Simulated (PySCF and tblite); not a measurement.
The numbers below are computed, except where a source is named.
C3H6O, numbered as in [CH3:1][CH2:2][CH:3]=[O:4]. The ensemble was built from 90 distance-geometry starts (ETKDG and KDG, MMFF94s, GFN2-xTB) and rests on PBE0-D3(BJ)/def2-SVP geometries. Free energies are PBE0-D3(BJ)/def2-TZVP single points with GFN2-xTB rigid-rotor and vibrational terms (modes under about 100 cm⁻¹ blended into free rotors). Symmetry numbers and mirror images are counted. Conformers within 4 kcal/mol (GFN2-xTB free energy) were kept, 5 at most. GIAO shieldings: PBE0/pcSseg-1. Shifts are against TMS (¹H), TMS (¹³C) at the same level. Run with PySCF (density fitting) and tblite.

Torsions listed: C1–C2–C3–O4. Of a mirror pair one member is shown.

| conformer | shape | point group | mirror pair | ΔE(DFT) | Δ(G−E) at 273.15 K | δ H2 (ppm) |
| --- | --- | --- | --- | --- | --- | --- |
| 1 | 0° | Cs | no | 0.00 | 0.00 | 2.29 |
| 2 | 130° | C1 | yes | 1.13 | 0.10 | 2.03 |

Energies in kcal/mol; the thermal term leaves out symmetry numbers and mirror images.

Q: Work out the weights at 273.15 K and the ¹H shift of H2 under fast exchange.

A: RT = 0.543 kcal/mol. Each conformer gets RT ln(σ/g), with σ the rotational symmetry number and g = 2 for a mirror pair: 1: σ = 1, g = 1, G = 0.00 + 0.00 + 0.00 = 0.00, 0.00 above the lowest, exp(−ΔG/RT) = 1.000; 2: σ = 1, g = 2, G = 1.13 + 0.10 − 0.38 = 0.85, 0.85 above the lowest, exp(−ΔG/RT) = 0.208. The sum is 1.208, so the weights are 82.8, 17.2 %. The averaged shift is 2.25 ppm. At 298.15 K it is 2.24 ppm. At 298.15 K the leading conformer alone gives 2.29 ppm and bare DFT energies give 2.26 ppm.

Run time: the run behind this (10 atoms in its input) took 15 s of wall time on one thread of Arm Neoverse V2. The host was shared with other jobs.
